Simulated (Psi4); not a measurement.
# CCSD(T)/aug-cc-pVTZ (sweep point 11) run of SiH4 (silane)

Aim: the vertical ionisation energy of SiH4 (silane) at CCSD(T)/aug-cc-pVTZ (sweep point 11), from 2 runs. 

The results are computed with Psi4 1.11.

## Step 1: The molecule

SiH4: 5 atoms, total charge 0, spin state singlet. SMILES: `[SiH4]`. The shape is that of a PBE0-D4/def2-TZVP optimisation.

Bond lengths: Si1–H2 1.485 Å, Si1–H3 1.485 Å, Si1–H4 1.485 Å, Si1–H5 1.485 Å. Angles: H2–Si1–H3 109.5°, H2–Si1–H4 109.5°, H2–Si1–H5 109.5°, H3–Si1–H4 109.5°, H3–Si1–H5 109.5°, H4–Si1–H5 109.5°.

## Step 2: A single-point energy at CCSD(T)/aug-cc-pVTZ (sweep point 11)

Input file h4si.in:

```
memory 1600 MB

molecule {
  0 1
  Si     0.00000000     0.00000000    -0.00018897
  H      1.82849900    -1.30088746     1.68355700
  H     -2.51522547     0.08484870     1.23966034
  H     -0.19861022    -1.39896425    -2.42376273
  H      0.88533669     2.61500301    -0.49926564
  units au
  symmetry c1
}

set {
  basis aug-cc-pVTZ
  puream true
  scf_type pk
  num_frozen_docc 5
}

e, wfn = energy('ccsd(t)', return_wfn=True)
```

Started as:

```
$ psi4 h4si.in h4si.out -n 1
```

h4si.out:

```text
[...]
  Running in c1 symmetry.
[...]
  Nuclear repulsion =   21.270588284971325
[...]
  Multiplicity = 1
[...]
  Nalpha       = 9
  Nbeta        = 9
[...]
    Number of basis functions: 142
[...]
   @RHF iter   1:  -291.22992128307288   -4.91886e-01   1.18842e-03 DIIS/ADIIS
[...]
   @RHF iter   8:  -291.26079905116484   -6.99174e-12   1.18683e-09 DIIS
[...]
    Orbital Energies [Eh]
    ---------------------
    Doubly Occupied:
       1A    -68.776829     2A     -6.125754     3A     -4.231762
       4A     -4.231761     5A     -4.231761     6A     -0.729805
       7A     -0.485625     8A     -0.485601     9A     -0.485583
[...]
  @RHF Final Energy:  -291.26079905116484
   => Energetics <=
    Nuclear Repulsion Energy =             21.2705882849713248
    One-Electron Energy =                -445.4938112319653669
    Two-Electron Energy =                 132.9624238958292324
    Total Energy =                       -291.2607990511647813
[...]
 Multipole Moments:
 ------------------------------------------------------------------------------------
     Multipole            Electronic (a.u.)      Nuclear  (a.u.)        Total (a.u.)
 ------------------------------------------------------------------------------------
 L = 1.  Multiply by 2.5417464519 to convert [e a0] to [Debye]
 Dipole X            :         -0.0000017            0.0000000           -0.0000017
 Dipole Y            :         -0.0000100            0.0000000           -0.0000100
 Dipole Z            :         -0.0006470            0.0004094           -0.0002376
 Magnitude           :                                                    0.0002378
[...]
      * MP2 total energy                      = -291.406567926742980
[...]
      * CCSD total energy                     = -291.436014657484691
[...]
      * CCSD(T) total energy                  = -291.440064956349374
[...]
```

Run time: 89 s. Hardware: 1 thread of Intel Xeon Platinum 8175M at 2.50GHz (Skylake/Cascade Lake), shared host; peak memory 1.6 GiB.

## Step 3: The doublet cation at the same level

Input file input.inp:

```
memory 1.6 GB

molecule molecule1 {
  1 2
  Si     0.00000000     0.00000000    -0.00018897
  H      1.82849900    -1.30088746     1.68355700
  H     -2.51522547     0.08484870     1.23966034
  H     -0.19861022    -1.39896425    -2.42376273
  H      0.88533669     2.61500301    -0.49926564
  units bohr
  symmetry c1
}

set reference uhf
set puream true
set scf_type pk
set num_frozen_docc 5
set maxiter 150

energy("ccsd(t)/aug-cc-pVTZ")
```

Started as:

```
$ psi4 -i input.inp -o input.out -n 1
```

input.out:

```text
[...]
  Running in c1 symmetry.
[...]
  Nuclear repulsion =   21.270588284971325
[...]
  Multiplicity = 2
[...]
  Nalpha       = 9
  Nbeta        = 8
[...]
    Number of basis functions: 142
[...]
   @UHF iter   1:  -290.75341442871809   -1.53792e-02   1.52974e-03 DIIS/ADIIS
[...]
   @UHF iter  19:  -290.81848138895913   -2.56364e-11   8.40108e-09 DIIS
[...]
   @S^2 Observed:                8.110294526E-01
[...]
    Orbital Energies [Eh]
    ---------------------
    Alpha Occupied:
       1A    -69.086531     2A     -6.435671     3A     -4.548267
       4A     -4.538941     5A     -4.537945     6A     -1.068618
       7A     -0.897609     8A     -0.790537     9A     -0.735463
    Alpha Virtual:
      10A     -0.115996    11A     -0.108319    12A     -0.106860
      13A     -0.101163    14A     -0.077262    15A     -0.065323
      16A     -0.061390    17A     -0.048180    18A     -0.039728
      19A     -0.022576    20A     -0.020771    21A     -0.016126
      22A     -0.012876    23A      0.040168    24A      0.066491
      25A      0.081553    26A      0.089737    27A      0.092443
[...]
  @UHF Final Energy:  -290.81848138895913
   => Energetics <=
    Nuclear Repulsion Energy =             21.2705882849713248
    One-Electron Energy =                -439.9824301836528093
    Two-Electron Energy =                 127.8933605097223989
    Total Energy =                       -290.8184813889590714
  UHF NO Occupations:
  HONO-2 :    7  A 1.9997301
  HONO-1 :    8  A 1.9694368
[...]
 Multipole Moments:
 ------------------------------------------------------------------------------------
     Multipole            Electronic (a.u.)      Nuclear  (a.u.)        Total (a.u.)
 ------------------------------------------------------------------------------------
 L = 1.  Multiply by 2.5417464519 to convert [e a0] to [Debye]
 Dipole X            :         -0.1352571            0.0000000           -0.1352571
 Dipole Y            :         -0.2392790            0.0000000           -0.2392790
 Dipole Z            :          0.5747752            0.0004094            0.5751846
 Magnitude           :                                                    0.6374843
[...]
      * MP2 total energy                      = -290.935286504859562
[...]
      * CCSD total energy                     = -290.966371930947901
[...]
      * CCSD(T) total energy                     = -290.970265492646320
[...]
```

Wall time 4.7 min (1 thread of Intel Xeon Platinum 8175M at 2.50GHz (Skylake/Cascade Lake), shared host); peak memory 1.8 GiB.

## Step 4: Results

Level: CCSD(T)/aug-cc-pVTZ (sweep point 11), 5 core orbitals frozen.

```
                                                                  quantity          value
                                                singlet SiH4: total energy  -291.44006 Eh
                         singlet SiH4: HOMO energy (Hartree–Fock orbitals)      -13.21 eV
                         singlet SiH4: LUMO energy (Hartree–Fock orbitals)        0.86 eV
                       singlet SiH4: HOMO–LUMO gap (Hartree–Fock orbitals)       14.08 eV
                 singlet SiH4: correlation energy (5 core orbitals frozen)     -179.3 mEh
                                              singlet SiH4: (T) correction      -4.05 mEh
                                               singlet SiH4: T1 diagnostic          0.011
                                              doublet cation: total energy  -290.97027 Eh
doublet cation: HOMO energy (Hartree–Fock orbitals) (highest over α and β)      -19.48 eV
 doublet cation: LUMO energy (Hartree–Fock orbitals) (lowest over α and β)      -10.94 eV
               doublet cation: correlation energy (5 core orbitals frozen)     -151.8 mEh
                                            doublet cation: (T) correction      -3.89 mEh
                         doublet cation: ⟨S²⟩ of the reference determinant          0.811
                                             doublet cation: T1 diagnostic          0.033
                        vertical ionisation energy (to the doublet cation)      12.784 eV
```

What this shows: The vertical ionisation energy comes to 12.78 eV (1233 kJ/mol). The triples (singlet SiH4) make up 2.3 % of the correlation energy. The triples (doublet cation) make up 2.6 % of the correlation energy.
